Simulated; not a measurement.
Someone proposes this structure and relaxes it. CHCl3, start shape: square pyramidal with the centre at the apex.

```xyz
5

C      0.0000    -0.1281     0.5393
Cl     1.6057    -0.1281    -0.2095
Cl     0.0000     1.4776    -0.2095
Cl    -1.6057    -0.1281    -0.2095
H      0.0000    -1.0933     0.0892
```
Charge 0, spin multiplicity 1.

Calculation: PBE0-D3(BJ)/def2-TZVP, restricted.

After 11 energy evaluations the energy has fallen by 214.2 kcal/mol and the intended bonds are there, in a shape that is tetrahedral. The end point (C3v): minimum.

Final distances C1–Cl2 1.759 Å, C1–Cl3 1.759 Å, C1–Cl4 1.759 Å, C1–H5 1.085 Å; angles at C1 108, 108, 108, 111, 111, 111°.

Bonds are judged by distance (1.2 times the sum of covalent radii, 1.32 for bridging hydrogen, 1.5 where pieces are held stiffly; atoms across a flat four-ring of two O, N, S or halogen bridges, and doubly bridged s-block atoms, are not joined).
